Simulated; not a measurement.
The input, for the program:

```yaml
crystal:
  periodic: [false, false, false]
  atoms:
    - {symbol: Cu, position_ang: [0.033851, 0.013299, 0.378329]}
    - {symbol: O, position_ang: [-0.131023, -0.100263, -1.390943]}
    - {symbol: H, position_ang: [-0.054402, 0.753091, -1.772951]}
basis:
  gaussian: {orbitals: def2-SVPD, fitting: {mean_field: def2-universal-jkfit}}
magnetization: {spin_polarized: true, initial_magnetization: 0}
hamiltonian: {pseudopotentials: {relativity: scalar}}
correlation: {method: ccsd_t, electrons: outside_noble_gas}
scf: {lower_state_search: light}
```

```sh
$ dft run in.yaml --threads 1 --pin off --events-out ev --progress --plain --max-ram 2393MiB
```

Output:

```
359 factors; integrals over basis functions are off by at most 1.6e-1 eV
mean field evaluation 1: about -46950.4052 eV, gradient 4.1e1 eV
mean field evaluation 2: about -46950.5384 eV, gradient 4.5e1 eV
mean field evaluation 4: about -46955.6112 eV, gradient 1.6e0 eV
mean field evaluation 8: about -46955.6296 eV, gradient 1.5e-6 eV
mean field evaluation 16: about -46955.6265 eV, gradient 3.6e-1 eV
mean field evaluation 32: about -46955.5170 eV, gradient 2.1e0 eV
mean field evaluation 64: about -46955.9480 eV, gradient 1.5e-1 eV
mean field evaluation 96: about -46955.6252 eV, gradient 4.8e-1 eV
mean field evaluation 128: about -46955.6296 eV, gradient 9.7e-4 eV
mean field evaluation 160: about -46949.7114 eV, gradient 1.0e1 eV
mean field evaluation 192: about -46949.8317 eV, gradient 1.4e-3 eV
mean field evaluation 224: about -46955.1476 eV, gradient 2.6e-4 eV
mean field evaluation 256: about -46955.5556 eV, gradient 1.2e-2 eV
mean field evaluation 288: about -46955.9336 eV, gradient 2.1e-1 eV
mean field evaluation 320: about -46953.8058 eV, gradient 3.5e0 eV
mean field evaluation 352: about -46953.4831 eV, gradient 4.0e-1 eV
mean field evaluation 384: about -46950.5082 eV, gradient 2.3e0 eV
mean field evaluation 416: about -46951.2678 eV, gradient 3.2e-1 eV
mean field evaluation 448: about -46951.7700 eV, gradient 4.7e0 eV
mean field evaluation 480: about -46951.1330 eV, gradient 2.6e-1 eV
mean field evaluation 512: about -46949.6023 eV, gradient 9.7e-1 eV
mean field evaluation 544: about -46949.5784 eV, gradient 2.3e-2 eV
mean field evaluation 576: about -46952.7248 eV, gradient 5.6e0 eV
mean field evaluation 608: about -46953.5750 eV, gradient 1.5e0 eV
mean field evaluation 640: about -46953.4972 eV, gradient 3.6e-1 eV
mean field evaluation 672: about -46955.6287 eV, gradient 1.4e-1 eV
mean field evaluation 704: about -46955.4596 eV, gradient 2.2e-4 eV
mean field -46955.94812576 eV, -1725.5992657371 hartree, gradient 3.0e-6 eV, S^2 0.957420; 17 other end points of the search recorded, 0 dependent functions left out
determinant -46955.94812576 eV, -1725.5992657371 hartree, with singles and doubles -46967.48976493 eV, -1726.0234131533 hartree
determinant -46955.62957279 eV, -1725.5875591311 hartree, with singles and doubles -46969.01047737 eV, -1726.0792983045 hartree
determinant -46955.55558984 eV, -1725.5848403078 hartree, with singles and doubles -46967.05786798 eV, -1726.0075412330 hartree
determinant -46955.45956909 eV, -1725.5813116106 hartree, with singles and doubles -46968.88622381 eV, -1726.0747320705 hartree
determinant -46955.41490472 eV, -1725.5796702252 hartree, with singles and doubles -46966.74345410 eV, -1725.9959867362 hartree
determinant -46955.14794931 eV, -1725.5698597947 hartree, with singles and doubles -46966.47078782 eV, -1725.9859664353 hartree
determinant -46955.14759157 eV, -1725.5698466479 hartree, with singles and doubles -46966.47122130 eV, -1725.9859823652 hartree
determinant -46955.94812576 eV, -1725.5992657371 hartree, with singles and doubles -46967.16791272 eV, -1726.0115853025 hartree
determinant -46955.62957279 eV, -1725.5875591311 hartree, with singles and doubles -46969.02530441 eV, -1726.0798431883 hartree
determinant -46955.45956909 eV, -1725.5813116106 hartree, with singles and doubles -46968.98112355 eV, -1726.0782195714 hartree
10 core orbitals not correlated: weight in the atoms' cores, before any rotation towards them, 1.000 or more for the frozen orbitals, at most 0.000 for the correlated occupied ones
reference -46955.62957279 eV, -1725.5875591311 hartree; 9, 9 occupied and 46, 46 virtual orbitals, 359 factors
second order -14.35479496 eV of doubles, -0.00000000 eV of singles
cycle   1  -13.39572348 eV  change    8.1e-6 eV  update   3.9e-6
perturbative correction -0.53184565 eV, -0.0195449673 hartree
Total energy: -46969.55714192 eV, -1726.0993878562 hartree
Relativity: scalar
```

Ran on 1 thread of Arm Neoverse V2, shared host: 41 s wall, 0.21 GiB peak host memory.
